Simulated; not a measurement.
Geometry optimisation, RKS BLYP/def2-SVP.

Input:

```yaml
crystal:
  periodic: [false, false, false]
  atoms:
    - { symbol: C, position_ang: [-0.6796, -0.0962, 1.0843] }
    - { symbol: C, position_ang: [-0.0116, 0.503, -0.1026] }
    - { symbol: O, position_ang: [1.3868, 0.4027, -0.0419] }
    - { symbol: C, position_ang: [0.8382, -0.3739, -1.0352] }
    - { symbol: Cl, position_ang: [0.9411, 0.0599, -2.7219] }
    - { symbol: H, position_ang: [-0.752, 0.6988, 1.8823] }
    - { symbol: H, position_ang: [-0.2276, -0.9604, 1.4559] }
    - { symbol: H, position_ang: [-1.7216, -0.2751, 0.7935] }
    - { symbol: H, position_ang: [-0.4274, 1.4469, -0.428] }
    - { symbol: H, position_ang: [2.29522, 0.21986, 0.30658] }
basis:
  gaussian: { orbitals: def2-SVP }
hamiltonian:
  xc: blyp
relax:
  f_tol: 0.02
  max_steps: 50
```

Command:

```bash
$ dft run input.yaml --threads 2 --pin off --max-ram 3072MiB --backend cpu --events-out ev --progress --plain --runs-dir out
```

Question: Where does it end, and by what steps?

Answer: The run converged. After 13 steps the energy has fallen by 2.616 eV; O3 moved furthest, 0.61 Å. Parted: O3–C4 (1.38 → 2.18 Å).

| step | energy less start (eV) | largest force component (eV/Å) | accepted |
| --- | --- | --- | --- |
| 0 | 0.0000 | 5.916 | yes |
| 1 | -0.9994 | 3.422 | yes |
| 2 | -1.6870 | 1.922 | yes |
| 3 | -1.9969 | 2.079 | yes |
| 4 | -2.1997 | 2.236 | yes |
| 5 | -2.4178 | 0.628 | yes |
| 6 | -2.5537 | 0.477 | yes |
| 7 | -2.5929 | 0.421 | yes |
| 8 | -2.6071 | 0.270 | yes |
| 9 | -2.6100 | 0.362 | yes |
| 10 | -2.6031 | 0.212 | no |
| 11 | -2.6160 | 0.049 | yes |
| 12 | -2.6162 | 0.034 | yes |
| 13 | -2.6163 | 0.010 | yes |

```xyz
10
Properties=species:S:1:pos:R:3
C -0.620 -0.062 1.016
C 0.224 0.492 -0.131
O 1.567 0.894 0.265
C 0.704 -0.561 -1.116
Cl 0.497 -0.012 -2.761
H -0.699 0.693 1.824
H -0.168 -0.987 1.428
H -1.644 -0.308 0.664
H -0.233 1.404 -0.569
H 2.015 0.073 0.574
```

Whether the end is a true minimum wasn't checked by a vibrational analysis.

The run took 19 s on 2 threads of Intel(R) Xeon(R) 6975P-C (Granite Rapids) (shared host), peak memory 0.14 GiB.
